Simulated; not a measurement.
Born–Oppenheimer molecular dynamics of BFH$_{5}$N (8 atoms, charge 0, multiplicity 1). It starts at the highest image of a converged band. Of that band: Neighbouring images differ by up to 1.2 eV, so the band resolves the path poorly. A vibrational analysis at the climbing image gives one clearly imaginary mode, 1222i cm⁻¹: a first-order saddle point.

These are results of RKS PBE-D4/def2-SVP, not measurements.

```yaml
ensemble: NVE (velocity Verlet)
time_step: 0.5 fs
steps_asked: 200
starting_velocities_drawn_for: 100 K
seed: 10888
```

First frame:

```xyz
8
Properties=species:S:1:pos:R:3
B 0.041 0.356 0.077
H -0.235 -0.331 1.304
F 1.234 -0.129 -0.381
H -0.977 0.154 -0.570
N 0.086 1.783 0.723
H 1.016 2.108 1.007
H -0.466 2.537 0.303
H -0.248 0.685 1.469
```

Problem. How far do the bonds stretch over the last three quarters of this one trajectory? (Pairs bonded in most of those frames.)

Solution. 
```json
{"bond": "B1–H2", "mean (Å)": "1.229", "spread (Å)": "0.039", "shortest": "1.17", "longest": "1.29"}
{"bond": "B1–F3", "mean (Å)": "1.365", "spread (Å)": "0.034", "shortest": "1.32", "longest": "1.44"}
{"bond": "B1–H4", "mean (Å)": "1.230", "spread (Å)": "0.033", "shortest": "1.18", "longest": "1.29"}
{"bond": "N5–H6", "mean (Å)": "1.033", "spread (Å)": "0.014", "shortest": "1.00", "longest": "1.06"}
{"bond": "N5–H7", "mean (Å)": "1.034", "spread (Å)": "0.020", "shortest": "0.99", "longest": "1.07"}
{"bond": "N5–H8", "mean (Å)": "1.039", "spread (Å)": "0.041", "shortest": "0.97", "longest": "1.13"}
```

Mean temperature of the second half: 501 K. The conserved energy stayed within 0.23 meV per atom of its start (net change -0.0072 meV per atom), so the integration is sound. The kinetic energy rose, since the run started high on the potential surface and went downhill. It ends in pieces (BFH2 + H3N), so much of that is their flight and rotation, not heat. A run of 0.1 ps of so small a system gives no equilibrium averages. The orbitals stay closed-shell, which can raise the energy where a bond breaks towards radicals; this wasn't checked here.

Time of the run: 4.3 min on 1 thread of Arm Neoverse V1, with other jobs on the host, peak memory 0.1 GiB.
